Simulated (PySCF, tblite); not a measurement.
# C3H6S: protonation, part 2 of 3

tblite 0.8.0 and PySCF 2.14.0. Atoms count from 0. Earlier steps stand in the parts before.

## 8. Single point (C3H6S): wB97X-D3(BJ)/def2-TZVP

Geometry: PBE0-D3(BJ)/def2-SVP.

The job: settings as JSON, then the geometry in Å.

```
{"job": {"kind": "sp", "xc": "wB97X", "basis": "def2-TZVP", "d3": "d3bj", "grid": 2}, "charge": 0, "multiplicity": 1}
C     -0.076158     0.465722    -0.550790
C      1.168132    -0.137088     0.113721
S      0.154308    -1.444298     0.917154
C     -1.096257    -0.210188     0.374474
H     -0.115462     1.566192    -0.583191
H     -0.182280     0.088481    -1.578489
H      1.951314    -0.516767    -0.557979
H      1.630170     0.523614     0.864012
H     -1.416780     0.425460     1.214850
H     -1.985950    -0.643537    -0.104540
```

Output:

```text
coarse grid: 8608 points
cycle   1  E = -516.2142297108  dE =  5.108e-01  |g| = 2.581e-01  |ddm| = 2.255e+00
cycle   2  E = -516.2290412674  dE = -1.481e-02  |g| = 2.002e-01  |ddm| = 4.612e-01
cycle   3  E = -516.2383701114  dE = -9.329e-03  |g| = 3.293e-02  |ddm| = 1.634e-01
cycle   4  E = -516.2387245588  dE = -3.544e-04  |g| = 9.461e-03  |ddm| = 4.554e-02
cycle   5  E = -516.2387622115  dE = -3.765e-05  |g| = 3.854e-03  |ddm| = 1.811e-02
cycle   6  E = -516.2387675244  dE = -5.313e-06  |g| = 1.025e-03  |ddm| = 6.759e-03
final grid: 77608 points
cycle   7  E = -516.2332356352  dE = -2.973e-05  |g| = 3.212e-03  |ddm| = 2.361e-02
cycle   8  E = -516.2332365449  dE = -9.097e-07  |g| = 2.863e-03  |ddm| = 4.138e-03
cycle   9  E = -516.2332384114  dE = -1.867e-06  |g| = 2.089e-04  |ddm| = 2.001e-03
cycle  10  E = -516.2332384392  dE = -2.785e-08  |g| = 8.566e-05  |ddm| = 5.765e-04
cycle  11  E = -516.2332384426  dE = -3.338e-09  |g| = 2.966e-05  |ddm| = 1.824e-04
converged SCF energy = -516.2332384426
```

Wall time 10 s (1 thread of Intel Xeon Platinum 8175M at 2.50GHz, shared host); peak memory 0.64 GiB.

## 9. Optimising the geometry with GFN2-xTB

This step treats C3H7S+, `C1C[SH+]C1`.

The job: settings as JSON, then the geometry in Å.

```
{"job": {"kind": "relax", "xc": "GFN2-xTB", "basis": "xTB"}, "charge": 1, "multiplicity": 1}
C     -0.059900     0.459600    -0.556100
C      1.157400    -0.128400     0.090700
S      0.171800    -1.451900     0.920300
C     -1.098800    -0.195600     0.353900
H     -0.118700     1.562400    -0.571900
H     -0.193300     0.086800    -1.587300
H      1.951700    -0.510900    -0.569000
H      1.641600     0.532600     0.869000
H     -1.407800     0.418600     1.213600
H     -1.995300    -0.646200    -0.099200
H      0.273100    -2.660800     1.557200
```

Output:

```text
step      E/eV     max force
  0    -345.19876    2.532
  1    -345.29257    0.547
  2    -345.31193    0.605
  3    -345.35456    1.242
  4    -345.41897    2.560
  5    -345.52021    2.484
  6    -346.06448    1.947
  7    -346.34799    1.670
  8    -346.46240    1.336
  9    -346.59585    0.915
 10    -346.71777    0.882
 11    -346.83206    1.019
 12    -346.96997    1.014
 13    -347.04858    0.908
 14    -347.10006    0.565
 15    -347.11429    0.210
 16    -347.11679    0.190
 17    -347.11934    0.160
 18    -347.12209    0.152
 19    -347.12480    0.170
 20    -347.12766    0.154
 21    -347.13126    0.155
 22    -347.13535    0.176
 23    -347.13980    0.177
 24    -347.14387    0.157
 25    -347.14689    0.149
 26    -347.14931    0.176
 27    -347.15257    0.186
 28    -347.15761    0.281
 29    -347.16410    0.300
 30    -347.17002    0.200
 31    -347.17478    0.247
 32    -347.17949    0.214
 33    -347.18550    0.352
 34    -347.19410    0.402
 35    -347.20078    0.309
 36    -347.19674    0.387
 37    -347.20625    0.172
 38    -347.20803    0.142
 39    -347.21177    0.147
 40    -347.21498    0.457
 41    -347.22336    0.214
 42    -347.22823    0.176
 43    -347.23107    0.494
 44    -347.24076    0.145
 45    -347.24535    0.159
 46    -347.23899    0.497
 47    -347.25488    0.139
 48    -347.25925    0.131
 49    -347.25919    0.337
 50    -347.26744    0.137
 51    -347.26889    0.119
 52    -347.27057    0.104
 53    -347.27126    0.064
 54    -347.27173    0.024
 55    -347.27181    0.019
 56    -347.27184    0.018
 57    -347.27186    0.015
 58    -347.27189    0.014
 59    -347.27191    0.009
```

Step by step: (not every step is listed)

```
step  energy from step 0 (eV)  largest force (eV/Å)
   0                   0.0000                2.5317
   1                  -0.0938                0.5467
   2                  -0.1132                0.6046
   3                  -0.1558                1.2422
   4                  -0.2202                2.5600
   5                  -0.3215                2.4844
   6                  -0.8657                1.9467
   7                  -1.1492                1.6700
   8                  -1.2636                1.3361
  12                  -1.7712                1.0142
  16                  -1.9180                0.1900
  20                  -1.9289                0.1537
  24                  -1.9451                0.1573
  28                  -1.9588                0.2806
  32                  -1.9807                0.2141
  36                  -1.9980                0.3874
  40                  -2.0162                0.4571
  44                  -2.0420                0.1453
  48                  -2.0605                0.1306
  52                  -2.0718                0.1041
  54                  -2.0730                0.0237
  55                  -2.0731                0.0195
  56                  -2.0731                0.0183
  57                  -2.0731                0.0150
  58                  -2.0731                0.0145
  59                  -2.0731                0.0095
```

Distances of close pairs at the start and the end, largest changes first:

```
  bond  before (Å)  after (Å)  change (Å)
 C1–H7       1.130      1.086      -0.044
 C0–C1       1.499      1.530      +0.031
 S2–C3       1.874      1.844      -0.030
 C0–H5       1.105      1.088      -0.017
 C0–H4       1.104      1.089      -0.015
 C3–H8       1.101      1.086      -0.015
S2–H10       1.370      1.357      -0.014
 C1–H6       1.101      1.089      -0.012
```

The next job starts from the end point, and lists it.

## 10. Infrared spectrum with GFN2-xTB

The job: settings as JSON, then the geometry in Å.

```
{"job": {"kind": "ir", "xc": "GFN2-xTB", "basis": "xTB"}, "charge": 1, "multiplicity": 1}
C     -0.044978     0.544356    -0.258788
C      1.143835    -0.404365    -0.091746
S      0.170313    -1.557535     0.968139
C     -1.096871    -0.480253     0.171050
H      0.008013     1.385389     0.430967
H     -0.176249     0.935691    -1.265469
H      1.413241    -0.931433    -1.005464
H      2.039538    -0.016555     0.384882
H     -1.884453    -0.148595     0.841648
H     -1.531115    -1.031941    -0.660906
H      0.280646    -0.828621     2.107010
```

Output:

```text
mode    cm-1     km/mol
  1     170.6      2.90
  2     515.9      1.33
  3     661.7      0.18
  4     700.3      2.91
  5     725.6      6.73
  6     760.8     17.18
  7     840.1      4.91
  8     848.8      0.02
  9     991.8      4.65
 10    1010.2      0.01
 11    1025.7      1.91
 12    1038.6      1.02
 13    1149.0      1.50
 14    1155.9      1.33
 15    1192.0      2.93
 16    1193.0      0.53
 17    1271.8      9.51
 18    1414.2     20.38
 19    1418.8      7.46
 20    1474.6     10.22
 21    2264.9     71.22
 22    3023.0      3.69
 23    3030.5      1.18
 24    3036.5      1.16
 25    3045.8      1.16
 26    3050.4      2.72
 27    3051.0      2.56
ZPE 239.621  H(298)-E 253.828  G(298)-E 168.211 kJ/mol  S 287.16 J/(mol K)
```

The strongest bands and the atoms that carry them (share of the mass-weighted mode):

```
cm⁻¹  km/mol                                atoms
 726     6.7  H10 37 %, C3 15 %, C1 14 %, H8 10 %
 761    17.2                             H10 59 %
 840     4.9   C1 16 %, C3 16 %, H5 16 %, H4 12 %
1272     9.5            H4 44 %, C0 30 %, H5 20 %
1414    20.4   H9 24 %, H8 24 %, H6 21 %, H7 21 %
1419     7.5   H6 24 %, H7 23 %, H9 21 %, H8 20 %
1475    10.2                     H4 43 %, H5 43 %
2265    71.2                             H10 97 %
```

## 11. Geometry optimisation at PBE0-D3(BJ)/def2-SVP

This step treats C₃H₇S+, `C1C[SH+]C1`.

The job, as its differences from that of step 10:

```diff
@@ -1,2 +1,2 @@
-{"job": {"kind": "ir", "xc": "GFN2-xTB", "basis": "xTB"}, "charge": 1, "multiplicity": 1}
+{"job": {"xc": "PBE0", "basis": "def2-SVP", "d3": "d3bj", "grid": 1, "kind": "geom"}, "charge": 1, "multiplicity": 1}
 C     -0.044978     0.544356    -0.258788
```

Output:

```text
step   0  E = -515.93170023  max force = 0.009897
step   1  E = -515.93316773  max force = 0.002484
step   2  E = -515.93319374  max force = 0.000252
step   3  E = -515.93319609  max force = 0.000314
optimisation converged
```

Run time: 16 s. Hardware: 1 thread of Intel Xeon Platinum 8175M at 2.50GHz, shared host; peak memory 0.46 GiB.

Step by step:

```
step  energy from step 0 (eV)  largest force component (eV/Å)
   0                   0.0000                          0.5089
   1                  -0.0399                          0.1277
   2                  -0.0406                          0.0130
   3                  -0.0407                          0.0161
```

Close pairs (by a distance rule), those that changed most:

```
 bond  before (Å)  after (Å)  change (Å)
S2–C3       1.844      1.861      +0.016
C1–S2       1.844      1.861      +0.016
C1–H7       1.086      1.098      +0.012
C3–H8       1.086      1.098      +0.012
C3–H9       1.089      1.100      +0.012
C1–H6       1.089      1.100      +0.012
C0–H4       1.089      1.100      +0.011
C0–H5       1.088      1.099      +0.011
```

The final coordinates are the input of the step that follows.

```
                         at the end point                value
  point group (found at 0.08 Å tolerance)                   Cs
rotational constants (GHz, main isotopes)  9.827, 6.283, 4.360
```

## 12. Harmonic vibrations (C₃H₇S+): PBE0-D3(BJ)/def2-SVP

The job: settings as JSON, then the geometry in Å.

```
{"job": {"xc": "PBE0", "basis": "def2-SVP", "d3": "d3bj", "grid": 2, "kind": "hessian"}, "charge": 1, "multiplicity": 1}
C     -0.044949     0.554121    -0.266355
C      1.150098    -0.390574    -0.104954
S      0.170603    -1.527934     0.994566
C     -1.106761    -0.465648     0.156340
H      0.010257     1.387358     0.449842
H     -0.175392     0.975777    -1.272831
H      1.388517    -0.987589    -0.997885
H      2.076098    -0.029244     0.361324
H     -1.923130    -0.162432     0.824929
H     -1.503442    -1.083798    -0.662856
H      0.279435    -0.805145     2.142496
```

Output:

```text
coarse grid: 9224 points
cycle   1  E = -515.8573271797  dE =  6.281e-01  |g| = 2.683e-01  |ddm| = 3.231e+00
cycle   2  E = -515.8605891061  dE = -3.262e-03  |g| = 2.577e-01  |ddm| = 7.920e-01
cycle   3  E = -515.8793220806  dE = -1.873e-02  |g| = 4.000e-02  |ddm| = 3.738e-01
cycle   4  E = -515.8796727485  dE = -3.507e-04  |g| = 1.925e-02  |ddm| = 5.511e-02
cycle   5  E = -515.8797674701  dE = -9.472e-05  |g| = 2.922e-03  |ddm| = 1.955e-02
cycle   6  E = -515.8797698557  dE = -2.386e-06  |g| = 7.724e-04  |ddm| = 3.975e-03
final grid: 82976 points
cycle   7  E = -515.9331896643  dE = -1.260e-05  |g| = 7.569e-03  |ddm| = 2.727e-02
cycle   8  E = -515.9331751287  dE =  1.454e-05  |g| = 1.045e-02  |ddm| = 1.730e-02
cycle   9  E = -515.9332050810  dE = -2.995e-05  |g| = 5.163e-04  |ddm| = 1.057e-02
cycle  10  E = -515.9332051567  dE = -7.564e-08  |g| = 1.246e-04  |ddm| = 7.455e-04
cycle  11  E = -515.9332051606  dE = -3.871e-09  |g| = 2.477e-05  |ddm| = 1.505e-04
cycle  12  E = -515.9332051607  dE = -1.648e-10  |g| = 6.812e-06  |ddm| = 3.718e-05
cycle  13  E = -515.9332051607  dE = -9.095e-12  |g| = 1.161e-06  |ddm| = 1.065e-05
converged SCF energy = -515.9332051607

mode    cm-1
  1     182.7
  2     506.3
  3     603.9
  4     664.7
  5     714.7
  6     776.5
  7     852.7
  8     883.0
  9     974.7
 10    1004.1
 11    1070.5
 12    1099.3
 13    1207.6
 14    1209.6
 15    1243.2
 16    1267.0
 17    1321.5
 18    1430.2
 19    1445.3
 20    1475.7
 21    2642.1
 22    3109.3
 23    3121.4
 24    3123.0
 25    3179.5
 26    3210.8
 27    3211.2
ZPE 248.408  H(298)-E 262.591  G(298)-E 177.022 kJ/mol  S 287.00 J/(mol K)
```

Wall time 3 min (1 thread of Intel Xeon Platinum 8175M at 2.50GHz, shared host); peak memory 1.5 GiB.

Zero-point energy 248.41 kJ/mol (xTB gave 239.62).

## 13. Single point (C3H7S+): wB97X-D3(BJ)/def2-TZVP

Geometry: PBE0-D3(BJ)/def2-SVP.

The job, as its differences from that of step 12:

```diff
@@ -1,2 +1,2 @@
-{"job": {"xc": "PBE0", "basis": "def2-SVP", "d3": "d3bj", "grid": 2, "kind": "hessian"}, "charge": 1, "multiplicity": 1}
+{"job": {"kind": "sp", "xc": "wB97X", "basis": "def2-TZVP", "d3": "d3bj", "grid": 2}, "charge": 1, "multiplicity": 1}
 C     -0.044949     0.554121    -0.266355
```

Output:

```text
coarse grid: 9224 points
cycle   1  E = -516.5244982603  dE =  8.657e-01  |g| = 3.680e-01  |ddm| = 2.289e+00
cycle   2  E = -516.5564637086  dE = -3.197e-02  |g| = 2.433e-01  |ddm| = 5.698e-01
cycle   3  E = -516.5692501468  dE = -1.279e-02  |g| = 3.337e-02  |ddm| = 1.806e-01
cycle   4  E = -516.5695892865  dE = -3.391e-04  |g| = 1.837e-02  |ddm| = 6.965e-02
cycle   5  E = -516.5696688527  dE = -7.957e-05  |g| = 2.764e-03  |ddm| = 1.924e-02
cycle   6  E = -516.5696727683  dE = -3.916e-06  |g| = 9.340e-04  |ddm| = 6.569e-03
final grid: 82976 points
cycle   7  E = -516.5635549342  dE = -3.184e-05  |g| = 3.263e-03  |ddm| = 2.667e-02
cycle   8  E = -516.5635559752  dE = -1.041e-06  |g| = 2.745e-03  |ddm| = 3.903e-03
cycle   9  E = -516.5635576113  dE = -1.636e-06  |g| = 2.019e-04  |ddm| = 1.853e-03
cycle  10  E = -516.5635576315  dE = -2.014e-08  |g| = 9.941e-05  |ddm| = 4.264e-04
cycle  11  E = -516.5635576346  dE = -3.104e-09  |g| = 2.370e-05  |ddm| = 1.260e-04
converged SCF energy = -516.5635576346
```

Run time: 12 s. Hardware: 1 thread of Intel Xeon Platinum 8175M at 2.50GHz, shared host; peak memory 0.62 GiB.

## 14. Single point (C3H6S): wB97X-D3(BJ)/def2-TZVP in acetone

Geometry: PBE0-D3(BJ)/def2-SVP.

The job: settings as JSON, then the geometry in Å.

```
{"job": {"kind": "sp", "xc": "wB97X", "basis": "def2-TZVP", "d3": "d3bj", "grid": 2, "solvent": "acetone"}, "charge": 0, "multiplicity": 1}
C     -0.076158     0.465722    -0.550790
C      1.168132    -0.137088     0.113721
S      0.154308    -1.444298     0.917154
C     -1.096257    -0.210188     0.374474
H     -0.115462     1.566192    -0.583191
H     -0.182280     0.088481    -1.578489
H      1.951314    -0.516767    -0.557979
H      1.630170     0.523614     0.864012
H     -1.416780     0.425460     1.214850
H     -1.985950    -0.643537    -0.104540
```

Output:

```text
final grid: 77608 points
cycle   1  E = -516.2375835641  dE = -6.351e-04  |g| = 1.317e-02  |ddm| = 1.262e-01
cycle   2  E = -516.2376665922  dE = -8.303e-05  |g| = 8.151e-03  |ddm| = 5.468e-02
cycle   3  E = -516.2376860865  dE = -1.949e-05  |g| = 2.713e-03  |ddm| = 1.559e-02
cycle   4  E = -516.2376916017  dE = -5.515e-06  |g| = 8.124e-04  |ddm| = 1.812e-02
cycle   5  E = -516.2376919148  dE = -3.131e-07  |g| = 2.408e-04  |ddm| = 3.670e-03
cycle   6  E = -516.2376919380  dE = -2.321e-08  |g| = 3.580e-05  |ddm| = 9.858e-04
cycle   7  E = -516.2376919391  dE = -1.173e-09  |g| = 6.603e-06  |ddm| = 2.423e-04
converged SCF energy = -516.2376919391
```

It took 9.1 s on 1 thread of Intel Xeon Platinum 8175M at 2.50GHz, shared host; peak memory 0.65 GiB.

(Continued in part 3 of 3.)
